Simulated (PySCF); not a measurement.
# BF2 (SMILES F[B]F): UBLYP/cc-pVTZ

What is the vertical ionisation energy of BF2 at UBLYP/cc-pVTZ? Input form: a Python script.

The results are computed with PySCF 2.14.0.

2 further runs of the same task are left out: 2 set aside as unsound or not needed. Runs told in other sessions of the task aren't counted.

### Step 1. The system as given

BF2 has 3 atoms, charge 0, and is taken as a doublet. As SMILES, `F[B]F`. Geometry: relaxed at PBE0-D4/def2-TZVP.

Bond lengths: F1–B2 1.306 Å, B2–F3 1.306 Å. Angles: F1–B2–F3 121.1°.

### Step 2. The energy at UBLYP/cc-pVTZ

Contents of run.py:

```python
from pyscf import gto, dft

mol = gto.Mole()
mol.atom = [
    ('F', (0.513100, -1.044300, 0.160000)),
    ('B', (0.279000, 0.240500, 0.181300)),
    ('F', (-0.802900, 0.738900, -0.354600)),
]
mol.spin = 1
mol.verbose = 4
mol.max_memory = 1860
mol.basis = 'cc-pvtz'
mol.charge = 0
mol.build()

mf = dft.UKS(mol)
mf.xc = 'blyp'
mf.grids.level = 5
mf.conv_tol = 1e-10
mf.kernel()
if not mf.converged:
    mf = mf.newton().run(mf.mo_coeff, mf.mo_occ)

etot = mf.e_tot
print(f'total energy: {etot:.8f} hartree')
```

Launch:

```
$ OMP_NUM_THREADS=1 python run.py
```

The log of the run:

```text
PySCF version 2.14.0

[INPUT] num. atoms = 3
[INPUT] num. electrons = 23
[INPUT] charge = 0
[INPUT] spin (= nelec alpha-beta = 2S) = 1
[INPUT] symmetry False subgroup None
[INPUT] Mole.unit = angstrom
[INPUT] Symbol           X                Y                Z      unit          X                Y                Z       unit  Magmom
[INPUT]  1 F      0.513100000000  -1.044300000000   0.160000000000 AA    0.969618474514  -1.973440991883   0.302356179930 Bohr   0.0
[INPUT]  2 B      0.279000000000   0.240500000000   0.181300000000 AA    0.527233588754   0.454479132958   0.342607346384 Bohr   0.0
[INPUT]  3 F     -0.802900000000   0.738900000000  -0.354600000000 AA   -1.517261105413   1.396318633441  -0.670096883771 Bohr   0.0

nuclear repulsion = 55.302284323941
number of shells = 27
number of NR pGTOs = 126
number of NR cGTOs = 90
basis = cc-pvtz
ecp = {}

[... 77 lines left out ...]
converged SCF energy = -224.63885534361  <S^2> = 0.75136771  2S+1 = 2.0013672
total energy: -224.63885534 hartree
```

Run time: 14 s. Hardware: 1 thread of Arm Neoverse V1, shared host; peak memory 0.43 GiB.

### Step 3. The singlet cation at the same level

Contents of job.py:

```python
from pyscf import gto, dft

mol = gto.Mole()
mol.atom = [
    ('F', (0.513100, -1.044300, 0.160000)),
    ('B', (0.279000, 0.240500, 0.181300)),
    ('F', (-0.802900, 0.738900, -0.354600)),
]
mol.max_memory = 1860
mol.spin = 0
mol.charge = 1
mol.basis = 'cc-pvtz'
mol.verbose = 4
mol.build()

myscf = dft.RKS(mol, xc='blyp')
myscf.conv_tol = 1e-10
myscf.grids.level = 5
myscf.kernel()
if not myscf.converged:
    myscf = myscf.newton().run(myscf.mo_coeff, myscf.mo_occ)

e_final = myscf.e_tot
print('Final energy', e_final)
```

Launch:

```
$ OMP_NUM_THREADS=1 python job.py
```

The log of the run:

```text
PySCF version 2.14.0

[INPUT] num. atoms = 3
[INPUT] num. electrons = 22
[INPUT] charge = 1
[INPUT] spin (= nelec alpha-beta = 2S) = 0
[INPUT] symmetry False subgroup None
[INPUT] Mole.unit = angstrom
[INPUT] Symbol           X                Y                Z      unit          X                Y                Z       unit  Magmom
[INPUT]  1 F      0.513100000000  -1.044300000000   0.160000000000 AA    0.969618474514  -1.973440991883   0.302356179930 Bohr   0.0
[INPUT]  2 B      0.279000000000   0.240500000000   0.181300000000 AA    0.527233588754   0.454479132958   0.342607346384 Bohr   0.0
[INPUT]  3 F     -0.802900000000   0.738900000000  -0.354600000000 AA   -1.517261105413   1.396318633441  -0.670096883771 Bohr   0.0

nuclear repulsion = 55.302284323941
number of shells = 27
number of NR pGTOs = 126
number of NR cGTOs = 90
basis = cc-pvtz
ecp = {}

[... 55 lines left out ...]
converged SCF energy = -224.270463902655
Final energy -224.27046390265497
```

Wall time 7.8 s (1 thread of Arm Neoverse V1, shared host); peak memory 0.42 GiB.

### Step 4. What came out

Level: UBLYP/cc-pVTZ.

| quantity | value |
| --- | --- |
| doublet BF2: total energy | -224.63886 Eh |
| doublet BF2: dipole moment | 0.16 D |
| doublet BF2: HOMO energy (highest over α and β) | -5.52 eV |
| doublet BF2: LUMO energy (lowest over α and β) | -3.29 eV |
| doublet BF2: ⟨S²⟩ | 0.751 |
| singlet cation: total energy | -224.27046 Eh |
| singlet cation: HOMO energy | -19.12 eV |
| singlet cation: LUMO energy | -14.24 eV |
| singlet cation: HOMO–LUMO gap | 4.87 eV |
| vertical ionisation energy (to the singlet cation) | 10.024 eV |

The vertical ionisation energy comes to 10.02 eV (231 kcal/mol).
